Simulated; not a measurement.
We consider rock-salt ScN, described by PBE-D3(BJ) (plane waves, PAW).

Input:

Input:
```yaml
crystal:
  lattice:
    - [0.0, 2.2205715866, 2.2205715866]
    - [2.2205715866, 0.0, 2.2205715866]
    - [2.2205715866, 2.2205715866, 0.0]
  atoms:
    - { symbol: Sc, position: [0.0, 0.0, 0.0] }
    - { symbol: N, position: [0.5, 0.5, 0.5] }
basis:
  ecutwfc: 520
  ecutrho_ratio: 4
  xc_grid: 2
kpoints:
  mp_grid: { grid: [14, 14, 14] }
hamiltonian:
  xc: pbe
  dispersion: d3bj
  pseudopotentials: { kind: paw }
scf:
  occupations: { method: fermi_dirac, width: 0.01 }
  convergence: { dr2_threshold: 0.0000000002 }
output:
  forces: true
  stress: true
  eigenvalues: true
```

From the output:

```
Crystal: 2 atoms, lattice volume = 21.899 Å³
Basis set: ecut = 520 eV, 609 PW (Γ), exchange–correlation on 48×48×48 points (8 copies of the dense FFT grid, shifted against one another)
Bands: 12, of which v1, the nominal top of the filled ones, is band 8 counted from 1 (7 counted from 0)
Symmetry: 48 space group operations
Space group: Fm-3m (ITA 225), of the structure as read, at distance tolerance 2.8e-5 Å
k-points: 104 of 2744
Functional: x = pbe(κ = 0.804, μ = 0.2195149727645171), c = pbe(β = 0.06672455060314922)
SCF iter   1: F=—  HF=-2524.367031 eV  |F-HF|=—  |Δ(HF+E_count)|=         —  Δρ=1.27e-3  dr2=2.32e-4
SCF iter   2: F=—  HF=-2524.366578 eV  |F-HF|=—  |Δ(HF+E_count)|=   4.52e-4  Δρ=4.28e-4  dr2=1.53e-5
  ...
SCF iter   5: F=-2524.366604 eV  HF=-2524.366604 eV  |F-HF|=4.87e-11  |Δ(HF+E_count)|=   3.31e-9  Δρ=9.17e-7  dr2=4.90e-11
SCF iter   6: F=-2524.366604 eV  HF=-2524.366604 eV  |F-HF|=9.09e-13  |Δ(HF+E_count)|=  5.82e-11  Δρ=2.00e-7  dr2=2.99e-12
SCF 1 converged in 6 iterations: F = -2524.366604 eV  dr2 = 2.99e-12
SCF converged after 6 iterations
Free energy (F): -2524.366604 eV
Internal energy: -2524.366601 eV  (E = F + TS)
E sigma→0 (E₀):  -2524.366603 eV
Fermi energy:    13.140738 eV
--- Forces (eV/Å), atoms counted from 1 ---
  atom   1  Sc    -0.00000000     0.00000000    -0.00000000
  atom   2  N      0.00000000     0.00000000    -0.00000000
--- Stress (GPa, compression-positive) ---
        4.435155      -0.000000      -0.000000
        0.000000       4.435155      -0.000000
       -0.000000       0.000000       4.435155
  P = ⅓ Tr σ = 4.4352 GPa (44.352 kbar)
```

The cell is one volume of an energy–volume scan, off the minimum.

Note: the gap of the solid is closed in this run. Note: the run finds no gap at this volume, although the solid has one.

The program is a code for electronic structure.
